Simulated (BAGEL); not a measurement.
# MgNH3O (SMILES [NH2][Mg][OH]): HF/6-31G(d) (density fitting with qzvpp-jkfit, spherical functions)

What is the vertical ionisation energy of MgNH3O at HF/6-31G* (density fitting with qzvpp-jkfit, spherical functions)? 

The results are computed with BAGEL 1.2.2.

## Step 1: The system as given

MgNH3O: 6 atoms, total charge 0, spin state singlet. SMILES: `[NH2][Mg][OH]`. The shape is that of a PBE0-D4/def2-TZVP optimisation.

Bond lengths: N1–Mg2 1.882 Å, Mg2–O3 1.770 Å, N1–H4 1.009 Å, N1–H5 1.009 Å, O3–H6 0.948 Å. Angles: N1–Mg2–O3 177.6°, Mg2–N1–H4 126.4°, Mg2–N1–H5 126.4°, Mg2–O3–H6 156.3°, H4–N1–H5 107.2°.

## Step 2: A single-point energy at HF/6-31G(d) (density fitting with qzvpp-jkfit, spherical functions)

File job.json:

```json
{ "bagel": [

{
  "title": "molecule",
  "basis": "6-31gs.json",
  "df_basis": "qzvpp-jkfit",
  "angstrom": true,
  "geometry": [
    { "atom": "N", "xyz": [   -1.071900,    0.333800,   -0.957900 ] },
    { "atom": "Mg", "xyz": [    0.300000,   -0.141800,    0.238900 ] },
    { "atom": "O", "xyz": [    1.586400,   -0.657900,    1.340000 ] },
    { "atom": "H", "xyz": [   -0.953800,    0.649000,   -1.908700 ] },
    { "atom": "H", "xyz": [   -2.063000,    0.307800,   -0.772800 ] },
    { "atom": "H", "xyz": [    2.244400,   -0.555000,    2.014100 ] }
  ]
},
{ "title": "hf" },
{ "title": "print", "file": "orbitals.molden", "orbitals": true }

]}
```

The basis set 6-31G* is read from a file made from the Basis Set Exchange's data (not shown).

Run with:

```bash
$ BAGEL_NUM_THREADS=1 BAGEL job.json > job.out
```

Output:

```text
* using 1 threads per process

  ===============================================================
  ===============================================================

  *** Geometry ***

  { "atom" : "N", "xyz" : [     -2.025597,      0.630791,     -1.810169 ] },
  { "atom" : "Mg", "xyz" : [      0.566918,     -0.267963,      0.451456 ] },
  { "atom" : "O", "xyz" : [      2.997862,     -1.243251,      2.532233 ] },
  { "atom" : "H", "xyz" : [     -1.802421,      1.226432,     -3.606920 ] },
  { "atom" : "H", "xyz" : [     -3.898505,      0.581658,     -1.460380 ] },
  { "atom" : "H", "xyz" : [      4.241301,     -1.048798,      3.806097 ] },

  Number of auxiliary basis functions:      320

  Since a DF basis is specified, we compute 2- and 3-index integrals:
    o Being stored without compression. Storage requirement is 0.007 GB

  Number of basis functions:       52
  Number of electrons      :       30

    * METHOD: MOLECULE                             0.09

  *** RHF ***

  === Nuclear Repulsion ===
    82.8022928273

      * DIIS with orbital gradients will be used.

  === RHF iteration (6-31gs.json) ===
      0       -330.36989135          0.04009172           0.02
      1       -330.55126023          0.02757562           0.01
      2       -330.68903514          0.00172360           0.01
      3       -330.68984519          0.00072097           0.01
      4       -330.68996799          0.00018200           0.01
      5       -330.68998270          0.00004333           0.01
      6       -330.68998404          0.00001025           0.01
      7       -330.68998411          0.00000233           0.01
      8       -330.68998411          0.00000059           0.01
      9       -330.68998411          0.00000026           0.01
     10       -330.68998411          0.00000008           0.01
     11       -330.68998411          0.00000003           0.01
     12       -330.68998411          0.00000001           0.01
     13       -330.68998411          0.00000000           0.02
    * SCF iteration converged.

    * Permanent dipole moment:
           (    0.038440,    -0.305908,    -0.054809) a.u.

    * METHOD: HF                                   0.28

    * METHOD: PRINT                                0.01

  ===============================================================
```

Run time: 0.52 s. Hardware: 1 thread of Arm Neoverse V1, shared host; peak memory 0.083 GiB.

## Step 3: The doublet cation, same level

File hf.json:

```json
{ "bagel" : [

{
  "title" : "molecule",
  "basis" : "6-31gs.json",
  "df_basis" : "qzvpp-jkfit",
  "angstrom" : true,
  "geometry" : [
    { "atom" : "N", "xyz" : [      -1.071900,       0.333800,      -0.957900 ] },
    { "atom" : "Mg", "xyz" : [       0.300000,      -0.141800,       0.238900 ] },
    { "atom" : "O", "xyz" : [       1.586400,      -0.657900,       1.340000 ] },
    { "atom" : "H", "xyz" : [      -0.953800,       0.649000,      -1.908700 ] },
    { "atom" : "H", "xyz" : [      -2.063000,       0.307800,      -0.772800 ] },
    { "atom" : "H", "xyz" : [       2.244400,      -0.555000,       2.014100 ] }
  ]
},

{ "title" : "uhf", "charge" : 1, "nopen" : 1 },

{ "title" : "print", "file" : "orbitals.molden", "orbitals" : true }

]}
```

The basis set 6-31G* is read from a file made from the Basis Set Exchange's data (not shown).

Run with:

```bash
$ BAGEL_NUM_THREADS=1 BAGEL hf.json > hf.out
```

Output:

```text
* using 1 threads per process

  ===============================================================
  ===============================================================

  *** Geometry ***

  { "atom" : "N", "xyz" : [     -2.025597,      0.630791,     -1.810169 ] },
  { "atom" : "Mg", "xyz" : [      0.566918,     -0.267963,      0.451456 ] },
  { "atom" : "O", "xyz" : [      2.997862,     -1.243251,      2.532233 ] },
  { "atom" : "H", "xyz" : [     -1.802421,      1.226432,     -3.606920 ] },
  { "atom" : "H", "xyz" : [     -3.898505,      0.581658,     -1.460380 ] },
  { "atom" : "H", "xyz" : [      4.241301,     -1.048798,      3.806097 ] },

  Number of auxiliary basis functions:      320

  Since a DF basis is specified, we compute 2- and 3-index integrals:
    o Being stored without compression. Storage requirement is 0.007 GB

  Number of basis functions:       52
  Number of electrons      :       30

    * METHOD: MOLECULE                             0.09

  *** Open-shell HF ***

  === Nuclear Repulsion ===
    82.8022928273

      * DIIS with orbital gradients will be used.

  === UHF iteration (6-31gs.json) ===
      0       -330.21674515          0.06275746           0.03
      1       -330.32785260          0.04747389           0.03
      2       -330.37806027          0.03270243           0.03
      3       -330.42729514          0.00103337           0.03
      4       -330.42748299          0.00023603           0.03
      5       -330.42751377          0.00009372           0.03
      6       -330.42752561          0.00003198           0.03
      7       -330.42753073          0.00001127           0.03
      8       -330.42753182          0.00000353           0.03
      9       -330.42753201          0.00000139           0.03
     10       -330.42753203          0.00000074           0.03
     11       -330.42753203          0.00000042           0.03
     12       -330.42753204          0.00000020           0.03
     13       -330.42753204          0.00000012           0.03
     14       -330.42753204          0.00000006           0.03
     15       -330.42753204          0.00000002           0.03
     16       -330.42753204          0.00000001           0.03
    * SCF iteration converged.

    * S^2 (UHF) is 0.7579

    * Permanent dipole moment:
           (    2.215479,    -1.069605,     1.841735) a.u.

    * METHOD: UHF                                  0.53

    * METHOD: PRINT                                0.01

  ===============================================================
```

It took 0.79 s on 1 thread of Arm Neoverse V1, shared host; peak memory 0.083 GiB.

## Step 4: Outcome

Level: HF/6-31G* (density fitting with qzvpp-jkfit, spherical functions).

| quantity | value |
| --- | --- |
| singlet MgNH3O: total energy | -330.68998 Eh |
| singlet MgNH3O: dipole moment | 0.80 D |
| singlet MgNH3O: HOMO energy | -9.36 eV |
| singlet MgNH3O: LUMO energy | 1.69 eV |
| singlet MgNH3O: HOMO–LUMO gap | 11.06 eV |
| doublet cation: total energy | -330.42753 Eh |
| doublet cation: ⟨S²⟩ | 0.758 |
| vertical ionisation energy (to the doublet cation) | 7.142 eV |

**Reading.** The vertical ionisation energy comes to 7.14 eV (689 kJ/mol). −ε(HOMO) before ionisation, 9.36 eV, is 2.22 eV above this ionisation energy.
